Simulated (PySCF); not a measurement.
Predicted microwave data (PySCF 2.14.0, PBE0-D3(BJ)/def2-TZVP geometry optimisation, gas phase) for one isomer of C3H8S:

```
Rotational constants : A = 7969, B = 4445, C = 3184 MHz
Dipole components    : |μa| = 1.65 D, |μb| = 0.00 D, |μc| = 0.34 D
Inertial defect      : -18.43 u·Å²
κ                    : -0.47
```

Task: Which candidate fits, each taken in the one conformer that was computed?
A. `[CH3:1][CH:2]([CH3:3])[SH:4]` with C1–C2–S4–H -63°
B. `[CH3:1][CH2:2][CH2:3][SH:4]` with C1–C2–C3–S4 -177°, C2–C3–S4–H -62°

Result: A. It is CC(C)S, an asymmetric top, point group Cs. The candidates at the same level (rigid rotor, commonest isotopes):

| SMILES | A (MHz) | B (MHz) | C (MHz) | μa (D) | μb (D) | μc (D) | Δ (u·Å²) | point group | rotor |
| --- | --- | --- | --- | --- | --- | --- | --- | --- | --- |
| CCCS | 24278 | 2362 | 2268 | 1.61 | 0.02 | 0.65 | -11.88 | – | near-prolate asymmetric top |
| CC(C)S | 7969 | 4445 | 3184 | 1.65 | 0.00 | 0.34 | -18.43 | Cs | asymmetric top |

`CCCS` has A 205 % too high. In the right answer the mirror of this Cs structure is the ac plane, so μb vanishes by symmetry. No structure here is proved a minimum.

Timing: of two timed runs behind this (PBE0-D3(BJ)/def2-TZVP geometry optimisation; inputs of 12 atoms), the shorter took 2.4 min of wall time and the longer 3.1 min, on one thread of Arm Neoverse N1. The hosts were shared with other jobs.
